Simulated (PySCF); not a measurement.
PySCF input file for BF₃, SMILES FB(F)F, CAM-B3LYP/def2-TZVPD. Coordinates come from a B3LYP-D3(BJ)/def2-TZVP optimisation. The isomer is the one that the SMILES or the coordinates give; other isomers of the formula were not compared.

```python
import numpy as np
from pyscf import gto, scf, dft, lo
from pyscf.data import radii
from pyscf.prop.polarizability import rks as pol

mol = gto.M(
    atom='''
    B    -0.00000000    0.00000000    0.00000000
    F    -1.31563921    0.00000000    0.00000000
    F     0.65781961    1.13937697    0.00000000
    F     0.65781960   -1.13937698    0.00000000
    ''',
    basis='def2-TZVPD',
    charge=0,
    spin=0,
    symmetry=True,
    max_memory=1600,
    verbose=4,
)
mf = dft.RKS(mol, xc='cam-b3lyp').density_fit(auxbasis='def2-universal-jkfit')
mf.grids.level = 3
mf.conv_tol = 1e-10
mf.max_cycle = 100
mf.kernel()
mf.analyze()

# [left out here: the lines that compute and print the populations, bond orders and multipoles]
```

Output:

```
PySCF version 2.14.0

[INPUT] verbose = 4
[INPUT] num. atoms = 4
[INPUT] num. electrons = 32
[INPUT] charge = 0
[INPUT] spin (= nelec alpha-beta = 2S) = 0
[INPUT] symmetry True subgroup None
[INPUT] Mole.unit = angstrom
[INPUT] Symbol           X                Y                Z      unit          X                Y                Z       unit  Magmom
[INPUT]  1 B      0.000000000000   0.000000000000   0.000000000000 AA    0.000000000000   0.000000000000   0.000000000000 Bohr   0.0
[INPUT]  2 F     -1.315639210000   0.000000000000   0.000000000000 AA   -2.486197785639   0.000000000000   0.000000000000 Bohr   0.0
[INPUT]  3 F      0.657819610000   1.139376970000   0.000000000000 AA    1.243098902268   2.153110425937   0.000000000000 Bohr   0.0
[INPUT]  4 F      0.657819600000  -1.139376980000   0.000000000000 AA    1.243098883371  -2.153110444834   0.000000000000 Bohr   0.0

nuclear repulsion = 110.729772737604
point group symmetry = D3h, use subgroup C2v
symmetry origin: [ 0.00000000e+00 -5.31485489e-09  0.00000000e+00]
symmetry axis x: [ 2.1377442e-09  1.0000000e+00 -0.0000000e+00]
symmetry axis y: [0. 0. 1.]
symmetry axis z: [ 1.0000000e+00 -2.1377442e-09  0.0000000e+00]
num. orbitals of irrep A1 = 62
num. orbitals of irrep A2 = 21
num. orbitals of irrep B1 = 44
num. orbitals of irrep B2 = 30
number of shells = 55
number of NR pGTOs = 217
number of NR cGTOs = 157
basis = def2-TZVPD
ecp = {}


[settings echo left out]
init E= -325.008850994668
HOMO (B1) = -0.541030273206121  LUMO (A1) = -0.0134973522167883  gap/eV = 14.35490
cycle= 1 E= -324.534301158806  delta_E= 0.475  |g|= 0.796  |ddm|= 1.52
HOMO (B1) = -0.426702316007149  LUMO (A1) = 0.00700602968917963  gap/eV = 11.80181
cycle= 2 E= -324.505141880872  delta_E= 0.0292  |g|= 0.992  |ddm|= 0.759
HOMO (B1) = -0.513962576242802  LUMO (A1) = 0.00704821879777739  gap/eV = 14.17743
cycle= 3 E= -324.634578519458  delta_E= -0.129  |g|= 0.0335  |ddm|= 0.396
[...]
MO #69 (B2 #14), energy= 1.13057476742649 occ= 0
MO #70 (B1 #19), energy= 1.19438176426539 occ= 0
MO #71 (A1 #30), energy= 1.2123441167323 occ= 0
MO #72 (A1 #31), energy= 1.26279790686274 occ= 0
MO #73 (B1 #20), energy= 1.26279949076535 occ= 0
MO #74 (B1 #21), energy= 1.31358794273444 occ= 0
MO #75 (A1 #32), energy= 1.31359419250298 occ= 0
MO #76 (A1 #33), energy= 1.5552847310763 occ= 0
MO #77 (A1 #34), energy= 1.57741101584487 occ= 0
MO #78 (B1 #22), energy= 1.5774117872284 occ= 0
MO #79 (A2 #9), energy= 1.78804990229319 occ= 0
MO #80 (B2 #15), energy= 1.78805209378049 occ= 0
MO #81 (A1 #35), energy= 1.90917762692858 occ= 0
MO #82 (A2 #10), energy= 1.97332353501336 occ= 0
MO #83 (B2 #16), energy= 1.97333149191918 occ= 0
MO #84 (B2 #17), energy= 2.01543337929399 occ= 0
MO #85 (B1 #23), energy= 2.04819713116344 occ= 0
MO #86 (B1 #24), energy= 2.08355082986231 occ= 0
MO #87 (A1 #36), energy= 2.08355744102605 occ= 0
MO #88 (A1 #37), energy= 2.15334963379701 occ= 0
MO #89 (B1 #25), energy= 2.15335812974257 occ= 0
MO #90 (A2 #11), energy= 2.27012399512391 occ= 0
MO #91 (A1 #38), energy= 2.32943311108983 occ= 0
MO #92 (A2 #12), energy= 2.53584764071069 occ= 0
MO #93 (B2 #18), energy= 2.53585215955633 occ= 0
MO #94 (A1 #39), energy= 2.6000795032941 occ= 0
MO #95 (B1 #26), energy= 2.60008991268815 occ= 0
MO #96 (B2 #19), energy= 2.8115370357258 occ= 0
MO #97 (B1 #27), energy= 2.88829235816436 occ= 0
MO #98 (A1 #40), energy= 2.88829260982368 occ= 0
MO #99 (A2 #13), energy= 2.97137437974348 occ= 0
MO #100 (B2 #20), energy= 2.97138067185226 occ= 0
MO #101 (A1 #41), energy= 2.98497674827825 occ= 0
MO #102 (A1 #42), energy= 3.00782209897863 occ= 0
MO #103 (A1 #43), energy= 3.05568958651863 occ= 0
MO #104 (B1 #28), energy= 3.05569496469939 occ= 0
MO #105 (B1 #29), energy= 3.15419377972754 occ= 0
MO #106 (B2 #21), energy= 3.44007746422819 occ= 0
MO #107 (B1 #30), energy= 3.66931465634658 occ= 0
MO #108 (A1 #44), energy= 3.66932014852242 occ= 0
MO #109 (B2 #22), energy= 3.67356848207142 occ= 0
MO #110 (A2 #14), energy= 3.67356850468595 occ= 0
MO #111 (A1 #45), energy= 4.0537092848984 occ= 0
MO #112 (B1 #31), energy= 4.05371238117102 occ= 0
MO #113 (A1 #46), energy= 4.14834834904243 occ= 0
MO #114 (B1 #32), energy= 4.60858065871103 occ= 0
MO #115 (A1 #47), energy= 4.80268692184476 occ= 0
MO #116 (A1 #48), energy= 4.84194442576834 occ= 0
MO #117 (B1 #33), energy= 4.84195046058657 occ= 0
MO #118 (A2 #15), energy= 6.86032869353499 occ= 0
MO #119 (B2 #23), energy= 6.89043505437629 occ= 0
MO #120 (A2 #16), energy= 6.89045610531412 occ= 0
MO #121 (B1 #34), energy= 6.89603044884071 occ= 0
MO #122 (B1 #35), energy= 6.90465056561254 occ= 0
MO #123 (A1 #49), energy= 6.90465885738511 occ= 0
MO #124 (B2 #24), energy= 6.90612285201784 occ= 0
MO #125 (A1 #50), energy= 6.99921608166971 occ= 0
MO #126 (B1 #36), energy= 6.99922127685767 occ= 0
MO #127 (A2 #17), energy= 7.0814130293089 occ= 0
MO #128 (B2 #25), energy= 7.08144129879106 occ= 0
MO #129 (B2 #26), energy= 7.09125337620994 occ= 0
MO #130 (A1 #51), energy= 7.10329649914489 occ= 0
MO #131 (B1 #37), energy= 7.10332117591057 occ= 0
MO #132 (A1 #52), energy= 7.10619907226545 occ= 0
MO #133 (B2 #27), energy= 7.31931779242697 occ= 0
MO #134 (A2 #18), energy= 7.31934728780676 occ= 0
MO #135 (A1 #53), energy= 7.35624029986111 occ= 0
MO #136 (B1 #38), energy= 7.45735890437228 occ= 0
MO #137 (A1 #54), energy= 7.45737458370472 occ= 0
MO #138 (B1 #39), energy= 7.65085729371723 occ= 0
MO #139 (A2 #19), energy= 8.46576374914565 occ= 0
MO #140 (B1 #40), energy= 8.52205395036119 occ= 0
MO #141 (A1 #55), energy= 8.5220728113547 occ= 0
MO #142 (B2 #28), energy= 8.56721053066837 occ= 0
MO #143 (A2 #20), energy= 8.56723350418335 occ= 0
MO #144 (A1 #56), energy= 8.6404622945684 occ= 0
MO #145 (B2 #29), energy= 8.75403298211457 occ= 0
MO #146 (A2 #21), energy= 8.88698058926243 occ= 0
MO #147 (B2 #30), energy= 8.88701330005103 occ= 0
MO #148 (B1 #41), energy= 8.938333876991 occ= 0
MO #149 (A1 #57), energy= 8.93836244735369 occ= 0
MO #150 (A1 #58), energy= 9.01112270978532 occ= 0
MO #151 (B1 #42), energy= 9.01112485790358 occ= 0
MO #152 (A1 #59), energy= 9.12711286267445 occ= 0
MO #153 (B1 #43), energy= 9.56078470439346 occ= 0
MO #154 (A1 #60), energy= 16.1663045630946 occ= 0
MO #155 (A1 #61), energy= 57.6333387522287 occ= 0
MO #156 (B1 #44), energy= 57.6333409219452 occ= 0
MO #157 (A1 #62), energy= 57.6837858167365 occ= 0
 ** Mulliken pop on meta-lowdin orthogonal AOs  **
 ** Mulliken pop  **
pop of  0 B 1s            1.99958
pop of  0 B 2s            0.50340
pop of  0 B 3s            0.00961
pop of  0 B 4s            0.00075
pop of  0 B 5s            0.00157
pop of  0 B 6s            0.00008
pop of  0 B 2px           0.54973
pop of  0 B 2py           0.54973
pop of  0 B 2pz           0.41951
pop of  0 B 3px           0.01852
pop of  0 B 3py           0.01852
pop of  0 B 3pz           0.00862
pop of  0 B 4px           0.00434
pop of  0 B 4py           0.00434
pop of  0 B 4pz           0.00000
pop of  0 B 3dxy          0.00353
pop of  0 B 3dyz          0.00485
pop of  0 B 3dz^2         0.00068
pop of  0 B 3dxz          0.00485
pop of  0 B 3dx2-y2       0.00353
pop of  0 B 4dxy          0.00135
pop of  0 B 4dyz          0.00054
pop of  0 B 4dz^2         0.00015
pop of  0 B 4dxz          0.00054
pop of  0 B 4dx2-y2       0.00135
pop of  0 B 5dxy          0.00027
pop of  0 B 5dyz          0.00007
pop of  0 B 5dz^2         0.00007
pop of  0 B 5dxz          0.00007
pop of  0 B 5dx2-y2       0.00027
pop of  0 B 4f-3          0.00102
pop of  0 B 4f-2          0.00015
pop of  0 B 4f-1          0.00049
pop of  0 B 4f+0          0.00079
pop of  0 B 4f+1          0.00049
pop of  0 B 4f+2          0.00015
pop of  0 B 4f+3          0.00070
pop of  1 F 1s            1.99996
pop of  1 F 2s            1.76527
pop of  1 F 3s            0.00337
pop of  1 F 4s            0.00090
pop of  1 F 5s            0.00037
pop of  1 F 6s            0.00035
pop of  1 F 2px           1.73283
pop of  1 F 2py           1.91990
pop of  1 F 2pz           1.84698
pop of  1 F 3px           0.00037
pop of  1 F 3py           0.00432
pop of  1 F 3pz           0.00221
pop of  1 F 4px           0.00068
pop of  1 F 4py           0.00084
pop of  1 F 4pz           0.00083
pop of  1 F 5px           0.00095
pop of  1 F 5py           0.00040
pop of  1 F 5pz           0.00058
pop of  1 F 3dxy          0.00164
pop of  1 F 3dyz          0.00004
pop of  1 F 3dz^2         0.00153
pop of  1 F 3dxz          0.00205
pop of  1 F 3dx2-y2       0.00487
pop of  1 F 4dxy          0.00035
pop of  1 F 4dyz          0.00008
pop of  1 F 4dz^2         0.00052
pop of  1 F 4dxz          0.00024
pop of  1 F 4dx2-y2       0.00141
pop of  1 F 5dxy          0.00042
pop of  1 F 5dyz          0.00010
pop of  1 F 5dz^2         0.00012
pop of  1 F 5dxz          0.00009
pop of  1 F 5dx2-y2       0.00020
pop of  1 F 4f-3          0.00008
pop of  1 F 4f-2          0.00000
pop of  1 F 4f-1          0.00000
pop of  1 F 4f+0          0.00003
pop of  1 F 4f+1          0.00011
pop of  1 F 4f+2          0.00006
pop of  1 F 4f+3          0.00023
pop of  2 F 1s            1.99996
pop of  2 F 2s            1.76527
pop of  2 F 3s            0.00337
pop of  2 F 4s            0.00090
pop of  2 F 5s            0.00037
pop of  2 F 6s            0.00035
pop of  2 F 2px           1.87314
pop of  2 F 2py           1.77960
pop of  2 F 2pz           1.84698
pop of  2 F 3px           0.00333
pop of  2 F 3py           0.00135
pop of  2 F 3pz           0.00221
pop of  2 F 4px           0.00080
pop of  2 F 4py           0.00072
pop of  2 F 4pz           0.00083
pop of  2 F 5px           0.00053
pop of  2 F 5py           0.00081
pop of  2 F 5pz           0.00058
pop of  2 F 3dxy          0.00406
pop of  2 F 3dyz          0.00154
pop of  2 F 3dz^2         0.00153
pop of  2 F 3dxz          0.00054
pop of  2 F 3dx2-y2       0.00245
pop of  2 F 4dxy          0.00115
pop of  2 F 4dyz          0.00020
pop of  2 F 4dz^2         0.00052
pop of  2 F 4dxz          0.00012
pop of  2 F 4dx2-y2       0.00061
pop of  2 F 5dxy          0.00025
pop of  2 F 5dyz          0.00009
pop of  2 F 5dz^2         0.00012
pop of  2 F 5dxz          0.00010
pop of  2 F 5dx2-y2       0.00037
pop of  2 F 4f-3          0.00008
pop of  2 F 4f-2          0.00004
pop of  2 F 4f-1          0.00008
pop of  2 F 4f+0          0.00003
pop of  2 F 4f+1          0.00003
pop of  2 F 4f+2          0.00002
pop of  2 F 4f+3          0.00023
pop of  3 F 1s            1.99996
pop of  3 F 2s            1.76527
pop of  3 F 3s            0.00337
pop of  3 F 4s            0.00090
pop of  3 F 5s            0.00037
pop of  3 F 6s            0.00035
pop of  3 F 2px           1.87314
pop of  3 F 2py           1.77960
pop of  3 F 2pz           1.84698
pop of  3 F 3px           0.00333
pop of  3 F 3py           0.00135
pop of  3 F 3pz           0.00221
pop of  3 F 4px           0.00080
pop of  3 F 4py           0.00072
pop of  3 F 4pz           0.00083
pop of  3 F 5px           0.00053
pop of  3 F 5py           0.00081
pop of  3 F 5pz           0.00058
pop of  3 F 3dxy          0.00406
pop of  3 F 3dyz          0.00154
pop of  3 F 3dz^2         0.00153
pop of  3 F 3dxz          0.00054
pop of  3 F 3dx2-y2       0.00245
pop of  3 F 4dxy          0.00115
pop of  3 F 4dyz          0.00020
pop of  3 F 4dz^2         0.00052
pop of  3 F 4dxz          0.00012
pop of  3 F 4dx2-y2       0.00061
pop of  3 F 5dxy          0.00025
pop of  3 F 5dyz          0.00009
pop of  3 F 5dz^2         0.00012
pop of  3 F 5dxz          0.00010
pop of  3 F 5dx2-y2       0.00037
pop of  3 F 4f-3          0.00008
pop of  3 F 4f-2          0.00004
pop of  3 F 4f-1          0.00008
pop of  3 F 4f+0          0.00003
pop of  3 F 4f+1          0.00003
pop of  3 F 4f+2          0.00002
pop of  3 F 4f+3          0.00023
 [note: PySCF takes these on meta-Lowdin orbitals]
 ** Mulliken atomic charges  **
charge of    0B =      0.88580
charge of    1F =     -0.29526
charge of    2F =     -0.29527
charge of    3F =     -0.29527
Dipole moment(X, Y, Z, Debye): -0.00006,  0.00000, -0.00000
Mulliken charges [ 0.6357 -0.2119 -0.2119 -0.2119] spin [0. 0. 0. 0.]
lowdin charges [-0.8267  0.2756  0.2756  0.2756] spin [0. 0. 0. 0.]
meta_lowdin charges [ 0.8858 -0.2953 -0.2953 -0.2953] spin [0. 0. 0. 0.]
IAO charges [ 0.9669 -0.3223 -0.3223 -0.3223] spin [0. 0. 0. 0.]
bond order B1-F2: Mayer 1.174, Wiberg (Lowdin) 2.086
bond order B1-F3: Mayer 1.174, Wiberg (Lowdin) 2.086
bond order F2-F3: Mayer -0.007, Wiberg (Lowdin) 0.314
bond order B1-F4: Mayer 1.174, Wiberg (Lowdin) 2.086
bond order F2-F4: Mayer -0.007, Wiberg (Lowdin) 0.314
bond order F3-F4: Mayer -0.007, Wiberg (Lowdin) 0.314
dipole / D [-0.0001  0.     -0.    ] traceless quadrupole (Buckingham) / D A [[-2.0342 -0.     -0.    ]
 [-0.     -2.0343 -0.    ]
 [-0.     -0.      4.0685]]
ESP charges [ 0.911  -0.3036 -0.3037 -0.3037]
Isotropic polarizability 16.1598901149
Polarizability anisotropy 3.72311067621
```

The run converged.
